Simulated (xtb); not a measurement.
N2, charge +2, triplet, geometry from GFN2-xTB of the parent state (a state made from the parent by changing its charge; the spin is typed, not shown lowest); xtb with GFN0-xTB.

The xtb input:
```
$ xtb mol.xyz --gfn 0 --chrg 2 --uhf 2 --json

# file mol.xyz
2

N     -0.00000000    -0.00000000    -0.53416778
N      0.00000000     0.00000000     0.53416778
```

It wrote (shortened):

```
   ID    Z sym.   atoms
    1    7 N      1, 2

           -------------------------------------------------
          |                Calculation Setup                |
           -------------------------------------------------

           -------------------------------------------------
          |                 G F N 0 - x T B                 |
           -------------------------------------------------

          ...................................................
          :                      SETUP                      :
          :.................................................:
          :  # basis functions                   8          :
          :  # atomic orbitals                   8          :
          :  # shells                            4          :
          :  # electrons                         8          :
          :  electronic temp.          300.0000000     K    :
          :  accuracy                    1.0000000          :
          :  -> integral cutoff          0.2500000E+02      :
          :  -> integral neglect         0.1000000E-07      :
          ...................................................

         :::::::::::::::::::::::::::::::::::::::::::::::::::::
         ::                     SUMMARY                     ::
         :::::::::::::::::::::::::::::::::::::::::::::::::::::
         :: total energy              -1.266244456284 Eh    ::
         :: gradient norm              0.231040612915 Eh/a0 ::
         :: HOMO-LUMO gap              4.982697456304 eV    ::
         ::.................................................::
         :: H0 energy                 -5.038512883485 Eh    ::
         :: repulsion energy           0.097859606037 Eh    ::
         :: electrostat energy         3.674460205997 Eh    ::
         :: -> Gsolv                   0.000000000000 Eh    ::
         ::    -> Gsasa                0.000000000000 Eh    ::
         ::    -> Gshift               0.000000000000 Eh    ::
         :: dispersion energy         -0.000051384833 Eh    ::
         :: short-range corr.          0.000000000000 Eh    ::
         :: add. restraining           0.000000000000 Eh    ::
         :: total charge               2.000000000000 e     ::
         :::::::::::::::::::::::::::::::::::::::::::::::::::::

           -------------------------------------------------
          |                Property Printout                |
           -------------------------------------------------

    * Orbital Energies and Occupations

         #    Occupation            Energy/Eh            Energy/eV
      -------------------------------------------------------------
         1        2.0000           -0.8748346             -23.8055
         2        2.0000           -0.6632101             -18.0469
         3        1.5000           -0.5099051             -13.8752
         4        1.5000           -0.5099051             -13.8752
         5        1.0000           -0.4313910             -11.7387 (HOMO)
         6                         -0.2482802              -6.7560 (LUMO)
         7                         -0.2482802              -6.7560
         8                          0.9665828              26.3021
      -------------------------------------------------------------
                  HL-Gap            0.1831108 Eh            4.9827 eV
             Fermi-level            0.0000000 Eh            0.0000 eV

     #   Z          covCN         q      C6AA      α(0)
     1   7 N        0.981     1.000     9.216     4.371
     2   7 N        0.981     1.000     9.216     4.371

 Mol. C6AA /au·bohr⁶  :         36.865408
 Mol. C8AA /au·bohr⁸  :        813.280524
 Mol. α(0) /au        :          8.741757

Wiberg/Mayer (AO) data.
largest (>0.10) Wiberg bond orders for each atom

 ---------------------------------------------------------------------------
     #   Z sym  total        # sym  WBO       # sym  WBO       # sym  WBO
 ---------------------------------------------------------------------------
     1   7 N    2.364 --     2 N    2.364
     2   7 N    2.364 --     1 N    2.364
 ---------------------------------------------------------------------------

Topologies differ in total number of bonds
Writing topology from bond orders to xtbtopo.mol

 dipole moment from electron density (au)
     X       Y       Z
   0.0000  -0.0000   0.0000  total (Debye):    0.000

           -------------------------------------------------
          | TOTAL ENERGY               -1.266244456284 Eh   |
          | GRADIENT NORM               0.231040612915 Eh/α |
          | HOMO-LUMO GAP               4.982697456304 eV   |
           -------------------------------------------------

normal termination of xtb
```
